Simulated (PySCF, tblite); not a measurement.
# C3H7F: metal-cation adducts, NMR shifts

Wanted: metal-cation adducts, NMR shifts for C3H7F (`CCCF`).

Computed with tblite 0.8.0 and PySCF 2.14.0 and routines of our own; the level stands in each step. Atoms count from 0.

## Step 1: The starting structure

11 atoms, charge 0, multiplicity 1; geometry from: start built from the parent or by distance geometry.

## Step 2: Relaxing the molecule with GFN2-xTB

Job settings and geometry (Å):

```
{"job": {"kind": "relax", "xc": "GFN2-xTB", "basis": "xTB"}, "charge": 0, "multiplicity": 1}
C     -1.238600    -0.230100    -0.046500
C     -0.012600     0.640100     0.034500
C      1.274800    -0.223800     0.072500
F      1.351700    -0.875300    -1.128100
H     -1.333600    -0.912000     0.821300
H     -2.157900     0.408400    -0.056400
H     -1.254200    -0.812500    -0.971600
H      0.039000     1.322100    -0.794800
H     -0.036200     1.232100     0.966600
H      1.237800    -0.950900     0.887500
H      2.140700     0.407100     0.162900
```

The run is started by

```bash
> OMP_NUM_THREADS=1 python redox_run.py task.json out
```

This one command runs all jobs of the session in turn.

What it wrote:

```text
step      E/eV     max force
  0    -400.59293    1.430
  1    -400.65521    0.290
  2    -400.66134    0.221
  3    -400.66618    0.146
  4    -400.66746    0.112
  5    -400.66843    0.064
  6    -400.66874    0.050
  7    -400.66898    0.037
  8    -400.66914    0.036
  9    -400.66927    0.031
 10    -400.66936    0.026
 11    -400.66943    0.021
 12    -400.66947    0.020
 13    -400.66951    0.017
 14    -400.66954    0.019
 15    -400.66958    0.019
 16    -400.66961    0.021
 17    -400.66965    0.019
 18    -400.66969    0.023
 19    -400.66974    0.024
 20    -400.66980    0.024
 21    -400.66987    0.026
 22    -400.66997    0.030
 23    -400.67010    0.033
 24    -400.67024    0.031
 25    -400.67034    0.020
 26    -400.67039    0.016
 27    -400.67043    0.015
 28    -400.67046    0.019
 29    -400.67050    0.019
 30    -400.67053    0.013
 31    -400.67055    0.009
```

Along the way:

```tsv
step	energy from step 0 (eV)	largest force (eV/Å)
0	0.0000	1.4296
1	-0.0623	0.2895
2	-0.0684	0.2211
3	-0.0732	0.1459
4	-0.0745	0.1120
5	-0.0755	0.0635
6	-0.0758	0.0504
7	-0.0760	0.0367
8	-0.0762	0.0356
9	-0.0763	0.0314
10	-0.0764	0.0258
11	-0.0765	0.0211
12	-0.0765	0.0203
13	-0.0766	0.0165
14	-0.0766	0.0185
15	-0.0766	0.0193
16	-0.0767	0.0214
17	-0.0767	0.0185
18	-0.0768	0.0234
19	-0.0768	0.0239
20	-0.0769	0.0237
21	-0.0769	0.0258
22	-0.0770	0.0305
23	-0.0772	0.0327
24	-0.0773	0.0313
25	-0.0774	0.0200
26	-0.0775	0.0162
27	-0.0775	0.0149
28	-0.0775	0.0190
29	-0.0776	0.0187
30	-0.0776	0.0126
31	-0.0776	0.0090
```

Distances of close pairs at the start and the end, largest changes first:

```tsv
bond	before (Å)	after (Å)	change (Å)
C0–H5	1.119	1.087	-0.032
C1–C2	1.551	1.522	-0.029
C2–H10	1.075	1.095	+0.020
C0–H4	1.108	1.088	-0.020
C0–C1	1.506	1.524	+0.018
C1–H7	1.075	1.092	+0.017
C1–H8	1.104	1.091	-0.013
C2–F3	1.368	1.375	+0.007
```

The end geometry stands in the next job.

## Step 3: Vibrational analysis with GFN2-xTB

Job settings and geometry (Å):

```
{"job": {"kind": "ir", "xc": "GFN2-xTB", "basis": "xTB"}, "charge": 0, "multiplicity": 1}
C     -1.266778    -0.222928    -0.032911
C     -0.011647     0.637768     0.048864
C      1.252703    -0.209272     0.058923
F      1.410839    -0.854202    -1.145550
H     -1.340932    -0.872188     0.836786
H     -2.155235     0.401976    -0.073024
H     -1.238004    -0.842884    -0.925616
H      0.028213     1.313850    -0.807134
H     -0.024570     1.238209     0.959864
H      1.208212    -0.989744     0.825739
H      2.148049     0.404756     0.202130
```

What it wrote:

```text
mode    cm-1     km/mol
  1     117.5      3.85
  2     210.1      1.59
  3     314.0      2.82
  4     463.9      4.90
  5     802.5      2.57
  6     904.7      1.42
  7     923.1     12.53
  8     993.8     61.07
  9    1105.0     30.51
 10    1116.6      3.67
 11    1143.2      3.00
 12    1228.2      5.83
 13    1253.3      1.38
 14    1326.6      7.81
 15    1343.3      3.73
 16    1415.4      2.51
 17    1448.7      0.58
 18    1470.7      0.78
 19    1499.8      3.34
 20    1501.1      4.33
 21    2941.7     33.92
 22    2949.0     32.73
 23    2989.7     35.71
 24    2997.6     24.58
 25    3035.9     49.59
 26    3044.9     36.66
 27    3048.7     21.15
ZPE 248.758  H(298)-E 264.620  G(298)-E 176.317 kJ/mol  S 296.17 J/(mol K)
```

The strongest bands and the atoms that carry them (share of the mass-weighted mode):

```tsv
cm⁻¹	km/mol	atoms
994	61.1	C2 22 %, F3 21 %, H5 18 %, H8 16 %
1105	30.5	C2 27 %, C1 17 %, H8 17 %
2942	33.9	H9 45 %, H10 45 %
2949	32.7	H10 49 %, H9 46 %
2990	35.7	H8 63 %, H7 25 %
2998	24.6	H7 64 %, H8 29 %
3036	49.6	H4 88 %
3045	36.7	H5 80 %, H6 10 %
```

## Step 4: Optimising the geometry at PBE0-D3(BJ)/def2-SVP

The job, as its differences from that of step 3:

```diff
@@ -1,2 +1,2 @@
-{"job": {"kind": "ir", "xc": "GFN2-xTB", "basis": "xTB"}, "charge": 0, "multiplicity": 1}
+{"job": {"xc": "PBE0", "basis": "def2-SVP", "d3": "d3bj", "grid": 1, "kind": "geom"}, "charge": 0, "multiplicity": 1}
 C     -1.266778    -0.222928    -0.032911
```

What it wrote:

```text
step   0  E = -217.97075925  max force = 0.018776
step   1  E = -217.97211848  max force = 0.002861
step   2  E = -217.97216061  max force = 0.000250
step   3  E = -217.97216547  max force = 0.000122
optimisation converged
```

It took 9 s on 1 thread of Arm Neoverse V1, shared host.

Step by step:

```tsv
step	energy from step 0 (eV)	largest force component (eV/Å)
0	0.0000	0.9655
1	-0.0370	0.1471
2	-0.0381	0.0129
3	-0.0383	0.0063
```

Distances of close pairs at the start and the end, largest changes first:

```tsv
bond	before (Å)	after (Å)	change (Å)
C0–H4	1.088	1.102	+0.014
C0–H5	1.087	1.100	+0.013
C0–H6	1.087	1.100	+0.013
C1–H8	1.091	1.104	+0.012
C1–H7	1.092	1.103	+0.012
C1–C2	1.522	1.511	-0.011
C2–H9	1.095	1.105	+0.010
C2–H10	1.095	1.104	+0.009
```

The end geometry stands in the next job.

```tsv
at the end point	value
point group (found at 0.08 Å tolerance)	C1
rotational constants (GHz, main isotopes)	14.525, 5.177, 4.341
dipole moment (D)	1.69
```

## Step 5: Single point (C₃H₇F): wB97X-D3(BJ)/def2-TZVP

Geometry: PBE0-D3(BJ)/def2-SVP.

Job settings and geometry (Å):

```
{"job": {"kind": "sp", "xc": "wB97X", "basis": "def2-TZVP", "d3": "d3bj", "grid": 2}, "charge": 0, "multiplicity": 1}
C     -1.269849    -0.197873    -0.075505
C      0.004192     0.619472     0.061451
C      1.254260    -0.228958     0.074845
F      1.352533    -0.958348    -1.087824
H     -1.395335    -0.888675     0.773913
H     -2.160190     0.446487    -0.118357
H     -1.241527    -0.801739    -0.994226
H      0.081491     1.343587    -0.767203
H     -0.010547     1.213720     0.991288
H      1.238494    -0.938907     0.921884
H      2.158311     0.397389     0.167494
```

What it wrote:

```text
coarse grid: 8688 points
cycle   1  E = -218.4988898089  dE =  3.183e-01  |g| = 5.092e-01  |ddm| = 2.109e+00
cycle   2  E = -218.5018629722  dE = -2.973e-03  |g| = 5.618e-01  |ddm| = 5.793e-01
cycle   3  E = -218.5454921097  dE = -4.363e-02  |g| = 3.462e-02  |ddm| = 2.854e-01
cycle   4  E = -218.5457166294  dE = -2.245e-04  |g| = 1.416e-02  |ddm| = 3.085e-02
cycle   5  E = -218.5457606942  dE = -4.406e-05  |g| = 3.714e-03  |ddm| = 1.405e-02
cycle   6  E = -218.5457640300  dE = -3.336e-06  |g| = 4.464e-04  |ddm| = 3.116e-03
final grid: 82832 points
cycle   7  E = -218.5398399424  dE = -4.727e-05  |g| = 4.481e-03  |ddm| = 2.409e-02
cycle   8  E = -218.5398407850  dE = -8.426e-07  |g| = 3.947e-03  |ddm| = 4.971e-03
cycle   9  E = -218.5398428721  dE = -2.087e-06  |g| = 4.731e-04  |ddm| = 2.199e-03
cycle  10  E = -218.5398429016  dE = -2.948e-08  |g| = 1.859e-04  |ddm| = 3.535e-04
cycle  11  E = -218.5398429094  dE = -7.775e-09  |g| = 1.938e-05  |ddm| = 1.447e-04
converged SCF energy = -218.5398429094
```

Wall time 4.6 s (1 thread of Arm Neoverse V1, shared host); peak memory 0.74 GiB.

## Step 6: Geometry optimisation with GFN2-xTB

This step treats C₃H₇FGa+, `CCCF.[Ga+]`.

Job settings and geometry (Å):

```
{"job": {"kind": "relax", "xc": "GFN2-xTB", "basis": "xTB"}, "charge": 1, "multiplicity": 1}
C     -1.253600    -0.204000    -0.080800
C     -0.006500     0.628100     0.038400
C      1.271700    -0.236600     0.078000
F      1.350000    -0.943700    -1.108400
H     -1.398600    -0.892500     0.785300
H     -2.171200     0.444800    -0.127100
H     -1.241100    -0.795900    -1.005200
H      0.092900     1.352600    -0.762200
H     -0.001500     1.206900     0.990100
H      1.229100    -0.941600     0.927200
H      2.151400     0.393400     0.160600
Ga     2.202800    -1.981500    -2.415300
```

What it wrote:

```text
step      E/eV     max force
  0    -423.06582    2.698
  1    -423.23629    1.583
  2    -423.33245    1.281
  3    -423.40879    0.910
  4    -423.46486    0.914
  5    -423.51200    0.803
  6    -423.54453    0.389
  7    -423.55731    0.440
  8    -423.56715    0.347
  9    -423.57440    0.237
 10    -423.57812    0.202
 11    -423.58072    0.223
 12    -423.58340    0.205
 13    -423.58675    0.176
 14    -423.59003    0.162
 15    -423.59242    0.126
 16    -423.59422    0.107
 17    -423.59614    0.126
 18    -423.59811    0.122
 19    -423.59991    0.108
 20    -423.60177    0.149
 21    -423.60423    0.159
 22    -423.60769    0.157
 23    -423.61177    0.175
 24    -423.61556    0.154
 25    -423.61902    0.160
 26    -423.62304    0.153
 27    -423.62768    0.193
 28    -423.63182    0.177
 29    -423.63502    0.153
 30    -423.63773    0.155
 31    -423.64069    0.148
 32    -423.64461    0.189
 33    -423.64913    0.211
 34    -423.65380    0.212
 35    -423.65869    0.209
 36    -423.65741    0.266
 37    -423.66719    0.218
 38    -423.67111    0.143
 39    -423.68242    0.187
 40    -423.68575    0.184
 41    -423.69546    0.209
 42    -423.70048    0.208
 43    -423.70481    0.140
 44    -423.70773    0.145
 45    -423.71045    0.134
 46    -423.71287    0.145
 47    -423.71503    0.127
 48    -423.71668    0.107
 49    -423.71818    0.114
 50    -423.71985    0.131
 51    -423.72184    0.127
 52    -423.72377    0.114
 53    -423.72533    0.106
 54    -423.72659    0.079
 55    -423.72765    0.080
 56    -423.72849    0.072
 57    -423.72902    0.059
 58    -423.72929    0.042
 59    -423.72944    0.028
 60    -423.72955    0.020
 61    -423.72961    0.017
 62    -423.72965    0.013
 63    -423.72967    0.012
 64    -423.72968    0.009
```

Along the way: (not every step is listed)

```tsv
step	energy from step 0 (eV)	largest force (eV/Å)
0	0.0000	2.6982
1	-0.1705	1.5835
2	-0.2666	1.2814
3	-0.3430	0.9104
4	-0.3990	0.9137
5	-0.4462	0.8026
6	-0.4787	0.3886
7	-0.4915	0.4399
8	-0.5013	0.3470
13	-0.5209	0.1756
18	-0.5323	0.1216
23	-0.5460	0.1755
28	-0.5660	0.1774
33	-0.5833	0.2114
38	-0.6053	0.1431
43	-0.6390	0.1396
48	-0.6509	0.1075
53	-0.6595	0.1062
58	-0.6635	0.0422
59	-0.6636	0.0277
60	-0.6637	0.0197
61	-0.6638	0.0175
62	-0.6638	0.0133
63	-0.6639	0.0117
64	-0.6639	0.0087
```

Distances of close pairs at the start and the end, largest changes first:

```tsv
bond	before (Å)	after (Å)	change (Å)
F3–Ga11	1.874	2.328	+0.453
C2–F3	1.383	1.446	+0.063
C0–H5	1.125	1.086	-0.039
C1–C2	1.544	1.513	-0.031
C0–H4	1.116	1.087	-0.029
C1–H8	1.114	1.090	-0.023
C0–C1	1.504	1.525	+0.021
C2–H9	1.105	1.091	-0.014
```

The final coordinates are the input of the step that follows.

## Step 7: Harmonic vibrations with GFN2-xTB

Job settings and geometry (Å):

```
{"job": {"kind": "ir", "xc": "GFN2-xTB", "basis": "xTB"}, "charge": 1, "multiplicity": 1}
C     -1.119032    -0.323060    -0.208295
C      0.050796     0.627873     0.018870
C      1.325411    -0.109068     0.366769
F      1.698385    -0.925575    -0.766707
H     -1.310761    -0.916735     0.682032
H     -2.017849     0.239379    -0.442649
H     -0.914862    -1.006594    -1.048265
H      0.222372     1.237009    -0.872983
H     -0.177372     1.298105     0.848191
H      1.202758    -0.811854     1.191688
H      2.174516     0.554071     0.533816
Ga     1.091083    -1.833580    -2.821983
```

What it wrote:

```text
mode    cm-1     km/mol
  1      30.0      3.62
  2      89.3      7.93
  3     143.8      2.47
  4     193.7     28.22
  5     237.1     14.18
  6     318.5      3.74
  7     466.6      8.16
  8     766.6     68.50
  9     834.2    102.22
 10     894.7      4.03
 11     931.7     19.32
 12    1056.5     15.44
 13    1101.1      1.45
 14    1119.0      4.83
 15    1182.3      7.83
 16    1226.1      4.40
 17    1272.1      1.55
 18    1329.3      1.65
 19    1402.3     14.80
 20    1409.1      5.61
 21    1443.1      9.38
 22    1459.7      4.33
 23    1477.5      9.01
 24    2850.7    205.19
 25    2968.8     16.58
 26    2990.2      4.02
 27    3001.7      0.59
 28    3015.0      2.32
 29    3051.5      7.33
 30    3068.1      1.90
ZPE 247.211  H(298)-E 268.773  G(298)-E 161.860 kJ/mol  S 358.59 J/(mol K)
```

The strongest bands and the atoms that carry them (share of the mass-weighted mode):

```tsv
cm⁻¹	km/mol	atoms
194	28.2	F3 30 %, Ga11 26 %, C2 15 %
767	68.5	F3 28 %, C2 21 %, H8 16 %, H7 10 %
834	102.2	C2 32 %, H6 14 %, F3 13 %, H8 12 %
932	19.3	H5 27 %, C2 23 %, C0 18 %, C1 13 %
1056	15.4	H8 33 %, C1 17 %, H5 14 %, H6 11 %
1402	14.8	H9 30 %, H10 29 %
2851	205.2	H6 93 %
2969	16.6	H7 86 %
```

## Step 8: Geometry optimisation at PBE0-D3(BJ)/def2-SVP

This step treats C3H7FGa+, `CCCF.[Ga+]`.

The job, as its differences from that of step 7:

```diff
@@ -1,2 +1,2 @@
-{"job": {"kind": "ir", "xc": "GFN2-xTB", "basis": "xTB"}, "charge": 1, "multiplicity": 1}
+{"job": {"xc": "PBE0", "basis": "def2-SVP", "d3": "d3bj", "grid": 1, "kind": "geom"}, "charge": 1, "multiplicity": 1}
 C     -1.119032    -0.323060    -0.208295
```

What it wrote:

```text
step   0  E = -2142.09850516  max force = 0.019340
step   1  E = -2142.10170357  max force = 0.006185
step   2  E = -2142.10204100  max force = 0.003999
step   3  E = -2142.10228651  max force = 0.002160
step   4  E = -2142.10235699  max force = 0.001045
step   5  E = -2142.10243217  max force = 0.001797
step   6  E = -2142.10248474  max force = 0.002353
step   7  E = -2142.10253493  max force = 0.001779
step   8  E = -2142.10258682  max force = 0.001177
step   9  E = -2142.10260520  max force = 0.001285
step  10  E = -2142.10262171  max force = 0.001253
step  11  E = -2142.10263635  max force = 0.000751
step  12  E = -2142.10264001  max force = 0.000381
optimisation converged
```

Wall time 76 s (1 thread of Arm Neoverse V1, shared host).

Step by step:

```tsv
step	energy from step 0 (eV)	largest force component (eV/Å)
0	0.0000	0.9945
1	-0.0870	0.3180
2	-0.0962	0.2056
3	-0.1029	0.1111
4	-0.1048	0.0537
5	-0.1069	0.0924
6	-0.1083	0.1210
7	-0.1097	0.0915
8	-0.1111	0.0605
9	-0.1116	0.0661
10	-0.1120	0.0644
11	-0.1124	0.0386
12	-0.1125	0.0196
```

Close pairs (by a distance rule), those that changed most:

```tsv
bond	before (Å)	after (Å)	change (Å)
F3–Ga11	2.328	2.135	-0.192
C2–F3	1.446	1.465	+0.019
C1–C2	1.513	1.497	-0.016
C0–H4	1.087	1.101	+0.014
C1–H8	1.090	1.104	+0.013
C0–H5	1.086	1.099	+0.013
C1–H7	1.094	1.102	+0.009
C2–H9	1.091	1.099	+0.008
```

The next job starts from the end point, and lists it.

```tsv
at the end point	value
point group (found at 0.08 Å tolerance)	C1
rotational constants (GHz, main isotopes)	5.730, 1.569, 1.284
```

## Step 9: Single point (C₃H₇FGa+): wB97X-D3(BJ)/def2-TZVP

Geometry: PBE0-D3(BJ)/def2-SVP.

Job settings and geometry (Å):

```
{"job": {"kind": "sp", "xc": "wB97X", "basis": "def2-TZVP", "d3": "d3bj", "grid": 2}, "charge": 1, "multiplicity": 1}
C     -1.096828    -0.345782    -0.246291
C      0.034047     0.631697     0.026655
C      1.364256    -0.009057     0.271413
F      1.731832    -0.811505    -0.898316
H     -1.173896    -1.122659     0.530704
H     -2.065205     0.171051    -0.296948
H     -0.989474    -0.850239    -1.229051
H      0.121821     1.375415    -0.781939
H     -0.187561     1.210733     0.940032
H      1.366179    -0.727319     1.102890
H      2.193014     0.701784     0.373835
Ga     0.928455    -2.192471    -2.315277
```

What it wrote:

```text
coarse grid: 45560 points
cycle   1  E = -2143.0424787848  dE =  1.347e-03  |g| = 7.466e-01  |ddm| = 2.210e+00
cycle   2  E = -2143.0497188337  dE = -7.240e-03  |g| = 8.377e-01  |ddm| = 8.743e-01
cycle   3  E = -2143.1168974267  dE = -6.718e-02  |g| = 4.863e-02  |ddm| = 3.400e-01
cycle   4  E = -2143.1173141970  dE = -4.168e-04  |g| = 3.490e-02  |ddm| = 6.664e-02
cycle   5  E = -2143.1174941411  dE = -1.799e-04  |g| = 6.793e-03  |ddm| = 2.840e-02
cycle   6  E = -2143.1175028459  dE = -8.705e-06  |g| = 2.546e-03  |ddm| = 8.898e-03
final grid: 96128 points
cycle   7  E = -2143.1174991538  dE = -7.925e-07  |g| = 2.481e-03  |ddm| = 3.566e-03
cycle   8  E = -2143.1174992066  dE = -5.281e-08  |g| = 2.660e-03  |ddm| = 2.305e-03
cycle   9  E = -2143.1174997925  dE = -5.859e-07  |g| = 1.514e-04  |ddm| = 1.119e-03
cycle  10  E = -2143.1174997981  dE = -5.581e-09  |g| = 4.138e-05  |ddm| = 1.282e-04
converged SCF energy = -2143.1174997981
```

Run time: 12 s. Hardware: 1 thread of Arm Neoverse V1, shared host; peak memory 0.99 GiB.

## Step 10: Single point (Ga+): wB97X-D3(BJ)/def2-TZVP

Geometry: atom.

Job settings and geometry (Å):

```
{"job": {"kind": "sp", "xc": "wB97X", "basis": "def2-TZVP", "d3": "d3bj", "grid": 2}, "charge": 1, "multiplicity": 1}
Ga     0.000000     0.000000     0.000000
```

What it wrote:

```text
coarse grid: 7416 points
cycle   1  E = -1924.5012620522  dE = -3.627e-01  |g| = 5.908e-01  |ddm| = 5.906e-01
cycle   2  E = -1924.5050399864  dE = -3.778e-03  |g| = 6.676e-01  |ddm| = 7.542e-01
cycle   3  E = -1924.5351962299  dE = -3.016e-02  |g| = 2.541e-02  |ddm| = 2.317e-01
cycle   4  E = -1924.5353574479  dE = -1.612e-04  |g| = 5.337e-03  |ddm| = 7.023e-02
cycle   5  E = -1924.5353635992  dE = -6.151e-06  |g| = 2.123e-04  |ddm| = 1.671e-02
final grid: 13296 points
cycle   6  E = -1924.5353591423  dE = -1.836e-08  |g| = 7.789e-05  |ddm| = 7.063e-04
cycle   7  E = -1924.5353591434  dE = -1.041e-09  |g| = 8.422e-05  |ddm| = 1.702e-04
converged SCF energy = -1924.5353591434
```

It took 0.27 s on 1 thread of Arm Neoverse V1, shared host.

## Step 11: Optimising the geometry with GFN2-xTB

This step treats C₃H₇FK+, `CCCF.[K+]`.

Job settings and geometry (Å):

```
{"job": {"kind": "relax", "xc": "GFN2-xTB", "basis": "xTB"}, "charge": 1, "multiplicity": 1}
C     -1.253600    -0.204000    -0.080800
C     -0.006500     0.628100     0.038400
C      1.271700    -0.236600     0.078000
F      1.350000    -0.943700    -1.108400
H     -1.398600    -0.892500     0.785300
H     -2.171200     0.444800    -0.127100
H     -1.241100    -0.795900    -1.005200
H      0.092900     1.352600    -0.762200
H     -0.001500     1.206900     0.990100
H      1.229100    -0.941600     0.927200
H      2.151400     0.393400     0.160600
K      2.591300    -2.441500    -3.016000
```

What it wrote:

```text
step      E/eV     max force
  0    -396.33069    1.472
  1    -396.41241    0.406
  2    -396.42457    0.311
  3    -396.43503    0.265
  4    -396.44142    0.283
  5    -396.44917    0.269
  6    -396.45611    0.270
  7    -396.46366    0.272
  8    -396.47284    0.327
  9    -396.48495    0.347
 10    -396.49938    0.309
 11    -396.51543    0.399
 12    -396.53076    0.377
 13    -396.54154    0.285
 14    -396.54975    0.211
 15    -396.55419    0.142
 16    -396.55723    0.132
 17    -396.55921    0.114
 18    -396.56069    0.126
 19    -396.56216    0.125
 20    -396.56388    0.135
 21    -396.56590    0.129
 22    -396.56769    0.118
 23    -396.56931    0.097
 24    -396.57101    0.110
 25    -396.57274    0.120
 26    -396.57434    0.105
 27    -396.57606    0.119
 28    -396.57871    0.204
 29    -396.58340    0.285
 30    -396.59056    0.320
 31    -396.59930    0.315
 32    -396.60955    0.287
 33    -396.61825    0.220
 34    -396.62496    0.230
 35    -396.63080    0.234
 36    -396.63275    0.169
 37    -396.63670    0.156
 38    -396.63961    0.129
 39    -396.64385    0.196
 40    -396.64677    0.169
 41    -396.64918    0.102
 42    -396.65064    0.096
 43    -396.65233    0.111
 44    -396.65431    0.144
 45    -396.65618    0.108
 46    -396.65778    0.094
 47    -396.65969    0.098
 48    -396.66204    0.166
 49    -396.66413    0.155
 50    -396.66541    0.078
 51    -396.66619    0.075
 52    -396.66689    0.070
 53    -396.66765    0.094
 54    -396.66840    0.078
 55    -396.66921    0.074
 56    -396.67029    0.088
 57    -396.67167    0.093
 58    -396.67292    0.085
 59    -396.67376    0.082
 60    -396.67440    0.079
 61    -396.67504    0.066
 62    -396.67560    0.053
 63    -396.67594    0.032
 64    -396.67611    0.030
 65    -396.67621    0.029
 66    -396.67631    0.023
 67    -396.67639    0.018
 68    -396.67643    0.012
 69    -396.67644    0.011
 70    -396.67646    0.009
```

Relaxation path: (not every step is listed)

```tsv
step	energy from step 0 (eV)	largest force (eV/Å)
0	0.0000	1.4724
1	-0.0817	0.4056
2	-0.0939	0.3111
3	-0.1043	0.2647
4	-0.1107	0.2827
5	-0.1185	0.2693
6	-0.1254	0.2705
7	-0.1330	0.2722
8	-0.1422	0.3272
13	-0.2108	0.2847
18	-0.2300	0.1264
23	-0.2386	0.0975
28	-0.2480	0.2044
33	-0.2876	0.2200
38	-0.3089	0.1289
43	-0.3216	0.1114
48	-0.3313	0.1663
53	-0.3370	0.0944
58	-0.3422	0.0853
63	-0.3453	0.0320
65	-0.3455	0.0289
66	-0.3456	0.0234
67	-0.3457	0.0181
68	-0.3457	0.0122
69	-0.3458	0.0113
70	-0.3458	0.0085
```

Close pairs (by a distance rule), those that changed most:

```tsv
bond	before (Å)	after (Å)	change (Å)
H6–K11	4.630	2.621	-2.009
F3–K11	2.725	2.208	-0.517
C0–H5	1.125	1.087	-0.038
C1–C2	1.544	1.513	-0.031
C2–F3	1.383	1.412	+0.029
C0–H4	1.116	1.089	-0.027
C1–H8	1.114	1.091	-0.022
C0–C1	1.504	1.524	+0.020
```

The final coordinates are the input of the step that follows.

[end of part 1 of 3]
